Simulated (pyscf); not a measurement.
# Routes from H₂C=CH–CH₂–F

Candidate steps break at most two bonds and form at most two. Each was searched with GFN2-xTB (tblite) first. PySCF, gas phase, ωB97X-D3(BJ)/def2-SVP geometries. Energies: ωB97M-D3(BJ)/def2-TZVP, kcal/mol, from the reactant's lowest minimum found, singlet surface; ΔG‡ with ideal gas, 1 atm, RRHO with modes under 100 cm⁻¹ raised to 100, one conformer, R ln 2 for chiral ones without a mode under 150 cm⁻¹.

| products | type | ΔE‡ | ΔE | ΔG‡ 298 K | ΔG‡ 900 K | ν‡ (cm⁻¹) |
|---|---|---|---|---|---|---|
| H₂C=C=CH₂ + HF | elimination | 74.2 | +24.2 | 68.7 | 67.9 | 1955i |
| H₂C=C=CH–F + H₂ | elimination | 108.2 | +50.7 | 101.0 | 100.0 | 1682i |

Row 1: On the product side the descent ends in a complex, 5.1 kcal/mol under the separated species and 54.9 kcal/mol under the saddle at ωB97X-D3(BJ)/def2-TZVP. 

Plain bond fissions and candidates not yet searched are not listed, and one of them may be faster. Each barrier is that of the saddle found; lower ones may exist.
